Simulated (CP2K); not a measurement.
**One shape, several levels: CH4N2S (thiourea)**

Wanted: a comparison of 3 runs (BLYP-D3(BJ)/DZVP-MOLOPT-SR-GTH, PBE/DZVP-MOLOPT-SR-GTH, PBE/def2-SVPD) of CH4N2S (thiourea). 

The results are computed with CP2K 2026.2.

1 further run of the same task is left out (it didn't finish).

## 1. The structure to begin with

CH4N2S has 8 atoms, charge 0, and is taken as a singlet. As SMILES, `NC(N)=S`. Geometry: relaxed at PBE0-D4/def2-TZVP. This is one conformer, not always the lowest.

Bond lengths: N1–C2 1.355 Å, C2–N3 1.355 Å, C2–S4 1.656 Å, N1–H5 1.005 Å, N1–H6 1.007 Å, N3–H7 1.005 Å, N3–H8 1.007 Å. Angles: N1–C2–N3 114.9°, N1–C2–S4 122.5°, N3–C2–S4 122.5°, C2–N1–H5 115.6°, C2–N1–H6 120.3°, C2–N3–H7 115.6°, C2–N3–H8 120.3°, H5–N1–H6 117.1°, H7–N3–H8 117.1°.

## 2. The energy at BLYP-D3(BJ)/DZVP-MOLOPT-SR-GTH (core potential) (run 1)

File molecule.inp:

```
&GLOBAL
   PROJECT_NAME molecule
   RUN_TYPE ENERGY
   PRINT_LEVEL MEDIUM
&END GLOBAL
&FORCE_EVAL
   METHOD QS
   &DFT
      BASIS_SET_FILE_NAME BASIS_MOLOPT
      POTENTIAL_FILE_NAME GTH_POTENTIALS
      &QS
         METHOD GPW
         EPS_DEFAULT 1.0E-10
      &END QS
      &MGRID
         CUTOFF 400
         REL_CUTOFF 50
         NGRIDS 4
      &END MGRID
      &POISSON
         PERIODIC NONE
         POISSON_SOLVER WAVELET
      &END POISSON
      &SCF
         SCF_GUESS ATOMIC
         EPS_SCF 1.0E-06
         MAX_SCF 80
         ADDED_MOS 3
         &DIAGONALIZATION
            ALGORITHM STANDARD
         &END DIAGONALIZATION
         &MIXING
            METHOD PULAY_MIXING
            ALPHA 0.3
            NBUFFER 8
         &END MIXING
      &END SCF
      &XC
         &XC_FUNCTIONAL BLYP
         &END XC_FUNCTIONAL
         &VDW_POTENTIAL
            POTENTIAL_TYPE PAIR_POTENTIAL
            &PAIR_POTENTIAL
               TYPE DFTD3(BJ)
               PARAMETER_FILE_NAME dftd3.dat
               REFERENCE_FUNCTIONAL BLYP
               R_CUTOFF 15
            &END PAIR_POTENTIAL
         &END VDW_POTENTIAL
      &END XC
      &PRINT
         &MOMENTS
            PERIODIC F
            REFERENCE COM
            MAX_MOMENT 1
         &END MOMENTS
         &MO ON
            ENERGIES T
            OCCUPATION_NUMBERS T
            NDIGITS 6
            &EACH
               QS_SCF 0
            &END EACH
            ADD_LAST NUMERIC
         &END MO
         &HIRSHFELD OFF
         &END HIRSHFELD
      &END PRINT
   &END DFT
   &SUBSYS
      &CELL
         ABC 13.6 13.6 13.6
         PERIODIC NONE
      &END CELL
      &COORD
         N      0.139170     1.124690    -0.314810
         C     -0.211140    -0.183550    -0.349750
         N      0.125480    -0.894630     0.753200
         S     -0.991870    -0.862260    -1.643000
         H     -0.222080     1.691000    -1.061710
         H      0.309600     1.581210     0.566090
         H     -0.004930    -1.888350     0.685650
         H      0.855790    -0.568120     1.364330
      &END COORD
      &TOPOLOGY
         &CENTER_COORDINATES
         &END CENTER_COORDINATES
      &END TOPOLOGY
      &KIND N
         BASIS_SET DZVP-MOLOPT-SR-GTH-q5
         POTENTIAL GTH-BLYP-q5
      &END KIND
      &KIND C
         BASIS_SET DZVP-MOLOPT-SR-GTH-q4
         POTENTIAL GTH-BLYP-q4
      &END KIND
      &KIND S
         BASIS_SET DZVP-MOLOPT-SR-GTH-q6
         POTENTIAL GTH-BLYP-q6
      &END KIND
      &KIND H
         BASIS_SET DZVP-MOLOPT-SR-GTH-q1
         POTENTIAL GTH-BLYP-q1
      &END KIND
   &END SUBSYS
&END FORCE_EVAL
```

Started as:

```bash
$ OMP_NUM_THREADS=1 cp2k.psmp -i molecule.inp -o molecule.out
```

What it wrote:

```text
CP2K| version string:                                       CP2K version 2026.2
[...]
 GLOBAL| Method name                                                        CP2K
[...]
 GLOBAL| Run type                                                         ENERGY
[...]
 DFT| Spin restricted Kohn-Sham (RKS) calculation                            RKS
 DFT| Multiplicity                                                             1
[...]
 DFT| Charge                                                                   0
[...]
 FUNCTIONAL| BECKE88:
 FUNCTIONAL| LYP:
[...]
 QS| Method:                                                                 GPW
[...]
 QS| Density cutoff [a.u.]:                                                200.0
[...]
 QS| Relative density cutoff [a.u.]:                                        25.0
[...]
                             - Atoms:                                          8
[...]
                             - Spherical basis functions:                     72
[...]
 Number of electrons:                                                         24
[...]
     1 NoMix/Diag. 0.30E+00    5.1     0.94719571       -37.6179239109 -3.76E+01
[...]
    19 Pulay/Diag. 0.30E+00    4.8     0.00000086       -38.0683413561 -1.48E-05
  *** SCF run converged in    19 steps ***
[...]
  Overlap energy of the core charge distribution:               0.00000058267820
  Self energy of the core charge distribution:                -93.03524724695731
  Core Hamiltonian energy:                                     26.65433989730795
  Hartree energy:                                              38.77019703811218
  Exchange-correlation energy:                                -10.44479387407211
  Dispersion energy:                                           -0.01283775320065
  Total energy:                                               -38.06834135613175
[...]
  Dipole moment [Debye]
    X=  0.2088992E+01 Y=  0.1816547E+01 Z=  0.3460078E+01  Total=      4.4312382
 ENERGY| Total FORCE_EVAL ( QS ) energy [hartree]            -38.068341356131747
[...]
```

Run time: 95 s. Hardware: 1 thread of Arm Neoverse V2, shared host; peak memory 3.5 GiB.

## 3. A single-point energy at PBE/DZVP-MOLOPT-SR-GTH (core potential) (run 2)

File job.inp:

```
&GLOBAL
   PROJECT_NAME job
   RUN_TYPE ENERGY
   PRINT_LEVEL MEDIUM
&END GLOBAL

&FORCE_EVAL
   METHOD Quickstep
   &DFT
      BASIS_SET_FILE_NAME BASIS_MOLOPT
      POTENTIAL_FILE_NAME GTH_POTENTIALS
      # Quickstep
      &QS
         METHOD GPW
         EPS_DEFAULT 1.0E-10
      &END QS
      &MGRID
         CUTOFF 400
         REL_CUTOFF 50
         NGRIDS 4
      &END MGRID
      # isolated system
      &POISSON
         PERIODIC NONE
         POISSON_SOLVER WAVELET
      &END POISSON
      &SCF
         SCF_GUESS ATOMIC
         EPS_SCF 1.0E-06
         MAX_SCF 150
         ADDED_MOS 3
         &DIAGONALIZATION
            ALGORITHM STANDARD
         &END DIAGONALIZATION
         &MIXING
            METHOD BROYDEN_MIXING
            ALPHA 0.3
            NBUFFER 8
         &END MIXING
      &END SCF
      # exchange and correlation
      &XC
         &XC_FUNCTIONAL PBE
         &END XC_FUNCTIONAL
      &END XC
      # extra output
      &PRINT
         &MOMENTS
            PERIODIC F
            REFERENCE COM
            MAX_MOMENT 1
         &END MOMENTS
         &MO ON
            ENERGIES T
            OCCUPATION_NUMBERS T
            NDIGITS 6
            &EACH
               QS_SCF 0
            &END EACH
            ADD_LAST NUMERIC
         &END MO
         &HIRSHFELD OFF
         &END HIRSHFELD
      &END PRINT
   &END DFT
   # atoms, cell and kinds
   &SUBSYS
      &CELL
         ABC 13.6 13.6 13.6
         PERIODIC NONE
      &END CELL
      &COORD
         UNIT bohr
         N      0.2629932     2.1253561    -0.5949047
         C     -0.3989968    -0.3468592    -0.6609317
         N      0.2371228    -1.6906057     1.4233417
         S     -1.8743627    -1.6294352    -3.1048200
         H     -0.4196704     3.1955269    -2.0063411
         H      0.5850592     2.9880538     1.0697551
         H     -0.0093163    -3.5684643     1.2956907
         H      1.6172087    -1.0735912     2.5782100
      &END COORD
      &TOPOLOGY
         &CENTER_COORDINATES
         &END CENTER_COORDINATES
      &END TOPOLOGY
      &KIND N
         BASIS_SET DZVP-MOLOPT-SR-GTH-q5
         POTENTIAL GTH-PBE-q5
      &END KIND
      &KIND C
         BASIS_SET DZVP-MOLOPT-SR-GTH-q4
         POTENTIAL GTH-PBE-q4
      &END KIND
      &KIND S
         BASIS_SET DZVP-MOLOPT-SR-GTH-q6
         POTENTIAL GTH-PBE-q6
      &END KIND
      &KIND H
         BASIS_SET DZVP-MOLOPT-SR-GTH-q1
         POTENTIAL GTH-PBE-q1
      &END KIND
   &END SUBSYS
&END FORCE_EVAL
```

Started as:

```bash
$ OMP_NUM_THREADS=1 cp2k.psmp -i job.inp > job.out 2>&1
```

What it wrote:

```text
CP2K| version string:                                       CP2K version 2026.2
[...]
 GLOBAL| Method name                                                        CP2K
[...]
 GLOBAL| Run type                                                         ENERGY
[...]
 DFT| Spin restricted Kohn-Sham (RKS) calculation                            RKS
 DFT| Multiplicity                                                             1
[...]
 DFT| Charge                                                                   0
[...]
 FUNCTIONAL| PBE:
 QS| Method:                                                                 GPW
[...]
 QS| Density cutoff [a.u.]:                                                200.0
[...]
 QS| Relative density cutoff [a.u.]:                                        25.0
[...]
                             - Atoms:                                          8
[...]
                             - Spherical basis functions:                     72
[...]
 Number of electrons:                                                         24
[...]
     1 NoMix/Diag. 0.30E+00    5.4     0.96039723       -37.7224557796 -3.77E+01
[...]
    21 Broy./Diag. 0.30E+00    5.7     0.00000061       -38.1658901783  1.76E-05
  *** SCF run converged in    21 steps ***
[...]
  Overlap energy of the core charge distribution:               0.00000062086527
  Self energy of the core charge distribution:                -92.85769502235171
  Core Hamiltonian energy:                                     26.53523815310432
  Hartree energy:                                              38.70450420125915
  Exchange-correlation energy:                                -10.54793813113871
  Total energy:                                               -38.16589017826167
[...]
  Dipole moment [Debye]
    X=  0.2123880E+01 Y=  0.1846157E+01 Z=  0.3517803E+01  Total=      4.5048974
 ENERGY| Total FORCE_EVAL ( QS ) energy [hartree]            -38.165890178261670
[...]
```

Run time: 2 min. Hardware: 1 thread of Arm Neoverse V2, shared host; peak memory 3.7 GiB.

## 4. A single-point energy at PBE/def2-SVPD (run 3)

File run.inp:

```
&GLOBAL
  PROJECT run
  RUN_TYPE ENERGY
  PRINT_LEVEL MEDIUM
&END GLOBAL

&FORCE_EVAL
  METHOD QS
  &DFT
    BASIS_SET_FILE_NAME ./def2_svpd.basis
    POTENTIAL_FILE_NAME POTENTIAL
    CHARGE 0
    MULTIPLICITY 1
    &QS
      METHOD GAPW
      EPS_DEFAULT 1.0E-10
    &END QS
    &MGRID
      CUTOFF 280
      REL_CUTOFF 50
      NGRIDS 4
    &END MGRID
    &POISSON
      PERIODIC NONE
      POISSON_SOLVER WAVELET
    &END POISSON
    &SCF
      SCF_GUESS ATOMIC
      EPS_SCF 1.0E-06
      MAX_SCF 40
      &OT ON
        MINIMIZER CG
        PRECONDITIONER FULL_SINGLE_INVERSE
        LINESEARCH 3PNT
      &END OT
      &OUTER_SCF
        EPS_SCF 1.0E-06
        MAX_SCF 10
      &END OUTER_SCF
    &END SCF
    &XC
      &XC_FUNCTIONAL
        &GGA_X_PBE
        &END GGA_X_PBE
        &GGA_C_PBE
        &END GGA_C_PBE
      &END XC_FUNCTIONAL
    &END XC
    &PRINT
      &MOMENTS
        PERIODIC F
        REFERENCE COM
        MAX_MOMENT 1
      &END MOMENTS
      &MO_CUBES
        NLUMO 3
        NHOMO -1
        WRITE_CUBE F
      &END MO_CUBES
      &LOWDIN ON
      &END LOWDIN
      &HIRSHFELD OFF
      &END HIRSHFELD
    &END PRINT
  &END DFT
  &SUBSYS
    &CELL
      ABC [angstrom] 15.2 15.2 15.2
      PERIODIC NONE
    &END CELL
    &COORD
      N      7.807210     8.823365     7.424525
      C      7.456900     7.515125     7.389585
      N      7.793520     6.804045     8.492535
      S      6.676170     6.836415     6.096335
      H      7.445960     9.389675     6.677625
      H      7.977640     9.279885     8.305425
      H      7.663110     5.810325     8.424985
      H      8.523830     7.130555     9.103665
    &END COORD
    &KIND N
      BASIS_SET def2-SVPD
      POTENTIAL ALL
      LEBEDEV_GRID 194
      RADIAL_GRID 100
    &END KIND
    &KIND C
      BASIS_SET def2-SVPD
      POTENTIAL ALL
      LEBEDEV_GRID 194
      RADIAL_GRID 100
    &END KIND
    &KIND S
      BASIS_SET def2-SVPD
      POTENTIAL ALL
      LEBEDEV_GRID 194
      RADIAL_GRID 100
    &END KIND
    &KIND H
      BASIS_SET def2-SVPD
      POTENTIAL ALL
      LEBEDEV_GRID 194
      RADIAL_GRID 100
    &END KIND
  &END SUBSYS
&END FORCE_EVAL
```

Started as:

```bash
$ OMP_NUM_THREADS=1 cp2k.psmp -i run.inp -o run.out
```

What it wrote:

```text
CP2K| version string:                                       CP2K version 2026.2
[...]
 GLOBAL| Method name                                                        CP2K
[...]
 GLOBAL| Run type                                                         ENERGY
[...]
 DFT| Spin restricted Kohn-Sham (RKS) calculation                            RKS
 DFT| Multiplicity                                                             1
[...]
 DFT| Charge                                                                   0
[...]
 FUNCTIONAL| GGA_X_PBE:
[...]
 FUNCTIONAL| GGA_C_PBE:
[...]
 QS| Method:                                                                GAPW
[...]
 QS| Density cutoff [a.u.]:                                                140.0
[...]
 QS| Relative density cutoff [a.u.]:                                        25.0
[...]
                             - Atoms:                                          8
[...]
                             - Spherical basis functions:                    119
[...]
 Number of electrons:                                                         40
[...]
     1 OT CG       0.64E-01    4.4     0.81611504      -510.3364099275 -5.10E+02
[...]
    31 OT CG       0.12E-02    3.5     0.00000096      -547.6655206857 -5.46E-12
  *** SCF run converged in    31 steps ***
[...]
  Overlap energy of the core charge distribution:               0.00000178667143
  Self energy of the core charge distribution:               -302.29728806973799
  Core Hamiltonian energy:                                   -247.88828224280380
  Hartree energy:                                              86.68402045061504
  Exchange-correlation energy:                                -11.97505434839247
[...]
                     Mulliken Population Analysis
 #  Atom  Element  Kind  Atomic population                           Net charge
       1     N        1          6.712062                              0.287938
       2     C        2          5.466195                              0.533805
       3     N        1          6.712126                              0.287874
       4     S        3         16.635205                             -0.635205
       5     H        4          1.021746                             -0.021746
       6     H        4          1.215476                             -0.215476
       7     H        4          1.021763                             -0.021763
       8     H        4          1.215427                             -0.215427
 # Total charge                             40.000000                 -0.000000
[...]
 HOMO - LUMO gap [eV] :    3.680687
 ENERGY| Total FORCE_EVAL ( QS ) energy [hartree]           -547.665520685692854
[...]
```

Wall time 25 min (1 thread of Arm Neoverse V2, shared host); peak memory 1.5 GiB.

## 5. Overview of the runs

```tsv
run	level	core potential	iteration cap	energy (Eh)	dipole moment (D)	HOMO energy (eV)	LUMO energy (eV)	wall time
1	BLYP-D3(BJ)/DZVP-MOLOPT-SR-GTH (core potential)	GTH-BLYP	80	-38.068341	4.43	-4.28	-0.61	95 s
2	PBE/DZVP-MOLOPT-SR-GTH (core potential)	GTH-PBE	150	-38.165890	4.50	-4.48	-0.81	2 min
3	PBE/def2-SVPD	none	40	-547.665521	4.99	-4.95	-1.27	25 min
```

## 6. Outcome

| quantity | value |
| --- | --- |
| run 3: total energy | -547.66552 Eh |
| run 3: dipole moment | 4.99 D |
| run 3: HOMO energy | -4.95 eV |
| run 3: LUMO energy | -1.27 eV |
| run 3: HOMO–LUMO gap | 3.68 eV |

The dipole moment (its size) runs from 4.43 D (BLYP-D3(BJ)/DZVP-MOLOPT-SR-GTH) to 4.99 D (PBE/def2-SVPD). The two ends differ in method and basis and core potential. The HOMO–LUMO gap runs from 3.67 eV (BLYP-D3(BJ)/DZVP-MOLOPT-SR-GTH) to 3.68 eV (PBE/def2-SVPD). Totals of different functionals can't be ranked against each other. Some runs of one species differ in core potentials or relativity; totals across that change don't compare. All runs together took 28 min, the longest 25 min.
